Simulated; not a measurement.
Input file for the program: R-wB97M-V/def2-TZVPP on C3H6 (SMILES C=CC), a point of a torsion scan.

Input:
```yaml
crystal:
  periodic: [false, false, false]
  atoms:
    - {symbol: C, position_ang: [0.65175078, -1.40489793, 0.99454804]}
    - {symbol: C, position_ang: [0.25503881, -0.25132060, 0.49220792]}
    - {symbol: C, position_ang: [-1.13723852, 0.04464930, 0.04533872]}
    - {symbol: H, position_ang: [-0.02795771, -2.23283137, 1.11571984]}
    - {symbol: H, position_ang: [1.66838328, -1.57463805, 1.30581191]}
    - {symbol: H, position_ang: [0.95861151, 0.56436990, 0.38147953]}
    - {symbol: H, position_ang: [-1.54563584, 0.87839139, 0.61632841]}
    - {symbol: H, position_ang: [-1.14192093, 0.33247464, -1.00577007]}
    - {symbol: H, position_ang: [-1.78164400, -0.82108487, 0.17687298]}
basis:
  gaussian:
    orbitals: def2-TZVPP
hamiltonian:
  xc: {name: wB97M-V}
scf: {lower_state_search: off}
```

It printed:

```
WARN dft: RAYON_NUM_THREADS=1 ignored (pool sized by the plan → 1); use --threads N
Functional definition: wB97M-V
these checks for a lower state are left out or cut short: stability, starts, cluster_reference, orbital_swaps, neighbouring_geometries, increment
integrals: 0.08 GiB planned
894 factors; their error is unknown
integrals: 0.12 GiB planned
243 factors; integrals over basis functions are off by at most 1.1e-5 eV
mean field: 0.86 GiB planned
mean field evaluation 1: about -3203.5594 eV, gradient 4.2e1 eV
mean field evaluation 2: about -3205.7046 eV, gradient 2.9e1 eV
mean field evaluation 4: about -3207.6151 eV, gradient 1.2e0 eV
mean field evaluation 8: about -3207.6129 eV, gradient 5.2e-1 eV
mean field evaluation 16: about -3207.6132 eV, gradient 8.8e-6 eV
mean field -3207.61324815 eV, -117.8776126711 hartree, gradient 8.8e-6 eV, S^2 0.000000; 0 other end points of the search recorded, 0 dependent functions left out
reference -3207.61329030 eV, -117.8776142200 hartree; 12, 12 occupied and 165, 165 virtual orbitals, 894 factors
Total energy: -3207.61329030 eV, -117.8776142200 hartree
Checks for a lower state left out: stability, starts, cluster_reference, orbital_swaps, neighbouring_geometries, increment
```

Self-consistency was reached.

Cost: very roughly 5 core-seconds.
